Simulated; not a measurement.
System: wurtzite ZnSe (metastable phase). Method: PBEsol (PAW).

Numerical settings: plane-wave cutoff 520 eV, 12×12×6 k mesh (along the axes of the cell as run), Fermi–Dirac smearing 0.01 eV, scalar-relativistic PAW data made under PBE.

The volume scan:

```
V (Å³/atom)  E − E_lowest (meV/atom)
-----------  -----------------------
21.467                          7.81
21.915                          1.88
22.362                          0.00
22.809                          1.73
23.256                          6.70
```

Problem. Estimate the bulk modulus and its pressure derivative from these points.

Solution. V0 = 22.363 Å³/atom, B0 = 64.7 GPa, B′ = 4.5 (fit to the energies at full precision).

Shape and atoms are relaxed at each volume.

Note: the bulk modulus comes from volumes at which shape and atoms were relaxed.

Static lattice: no zero-point or thermal effects.

The program is a quantum-chemistry and plane-wave code.
